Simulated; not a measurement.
Born–Oppenheimer molecular dynamics of C$_{2}$H$_{2}$ClF (6 atoms, charge 0, multiplicity 1). It starts from a relaxed structure.

These are results of RKS r2SCAN-D4/6-31G*, not measurements.

- ensemble: NVE (velocity Verlet)
- time step: 1 fs
- steps asked: 300
- starting velocities drawn for: 400 K
- masses: H 2.014 u
- seed: 772286

Frames 10 fs apart, positions in Å.

Velocities at 120.0 fs (Å/ps):

```
C 3.69 3.69 -3.19
C -1.72 -1.19 4.66
F -6.40 -4.05 -0.97
Cl 3.00 2.01 -0.33
H -7.12 3.68 10.81
H 2.93 -15.79 -4.66
```

```xyz
6
Properties=species:S:1:pos:R:3 time_fs=120.0 energy_less_start_eV=0.038 T=327
C -0.302 0.697 0.148
C 0.305 -0.456 -0.112
F 1.603 -0.558 -0.295
Cl -0.444 -2.035 -0.203
H 0.297 1.611 0.070
H -1.378 0.780 0.236
6
Properties=species:S:1:pos:R:3 time_fs=130.0 energy_less_start_eV=0.142 T=128
C -0.289 0.716 0.106
C 0.274 -0.465 -0.066
F 1.569 -0.598 -0.307
Cl -0.419 -2.013 -0.205
H 0.261 1.666 0.201
H -1.362 0.659 0.226
6
Properties=species:S:1:pos:R:3 time_fs=140.0 energy_less_start_eV=0.114 T=181
C -0.338 0.712 0.090
C 0.296 -0.455 -0.062
F 1.589 -0.623 -0.314
Cl -0.416 -2.002 -0.203
H 0.234 1.604 0.265
H -1.406 0.735 0.272
6
Properties=species:S:1:pos:R:3 time_fs=150.0 energy_less_start_eV=0.101 T=207
C -0.365 0.683 0.117
C 0.313 -0.444 -0.110
F 1.635 -0.609 -0.305
Cl -0.436 -2.005 -0.199
H 0.236 1.571 0.206
H -1.435 0.784 0.291
6
Properties=species:S:1:pos:R:3 time_fs=160.0 energy_less_start_eV=0.061 T=284
C -0.312 0.664 0.150
C 0.305 -0.475 -0.159
F 1.653 -0.553 -0.288
Cl -0.463 -2.014 -0.195
H 0.236 1.620 0.104
H -1.395 0.649 0.262
6
Properties=species:S:1:pos:R:3 time_fs=170.0 energy_less_start_eV=0.153 T=105
C -0.265 0.641 0.139
C 0.342 -0.484 -0.155
F 1.639 -0.501 -0.281
Cl -0.487 -2.026 -0.195
H 0.227 1.611 0.086
H -1.327 0.572 0.254
6
Properties=species:S:1:pos:R:3 time_fs=180.0 energy_less_start_eV=0.077 T=251
C -0.303 0.652 0.104
C 0.351 -0.490 -0.102
F 1.673 -0.492 -0.298
Cl -0.496 -2.033 -0.198
H 0.273 1.556 0.152
H -1.367 0.659 0.291
6
Properties=species:S:1:pos:R:3 time_fs=190.0 energy_less_start_eV=0.159 T=94
C -0.340 0.665 0.087
C 0.325 -0.481 -0.058
F 1.689 -0.521 -0.315
Cl -0.482 -2.030 -0.201
H 0.292 1.538 0.210
H -1.411 0.763 0.298
6
Properties=species:S:1:pos:R:3 time_fs=200.0 energy_less_start_eV=0.021 T=359
C -0.315 0.677 0.113
C 0.325 -0.472 -0.080
F 1.618 -0.561 -0.306
Cl -0.452 -2.018 -0.203
H 0.265 1.607 0.183
H -1.392 0.729 0.244
6
Properties=species:S:1:pos:R:3 time_fs=210.0 energy_less_start_eV=0.135 T=140
C -0.287 0.701 0.153
C 0.277 -0.456 -0.126
F 1.572 -0.601 -0.292
Cl -0.421 -2.008 -0.202
H 0.239 1.643 0.115
H -1.349 0.649 0.210
6
Properties=species:S:1:pos:R:3 time_fs=220.0 energy_less_start_eV=0.114 T=181
C -0.322 0.721 0.162
C 0.267 -0.445 -0.149
F 1.591 -0.625 -0.290
Cl -0.414 -2.010 -0.202
H 0.257 1.633 0.107
H -1.408 0.749 0.276
6
Properties=species:S:1:pos:R:3 time_fs=230.0 energy_less_start_eV=0.123 T=163
C -0.349 0.700 0.120
C 0.299 -0.435 -0.121
F 1.616 -0.606 -0.297
Cl -0.430 -2.022 -0.203
H 0.275 1.592 0.179
H -1.409 0.871 0.360
```

Of the whole run (300 fs, mean temperature of the second half 201 K): The conserved energy stayed within 0.16 meV per atom of its start (net change 0.072 meV per atom), so the integration is sound. The temperature averaged 0.50 of the 400 K drawn at the start: a run that starts near a minimum puts about half its kinetic energy into the potential. A run of 0.3 ps of so small a system gives no equilibrium averages.

Run time: 4.2 min on 1 thread of Intel(R) Xeon(R) 6975P-C (Granite Rapids) (shared host), peak memory 0.24 GiB.
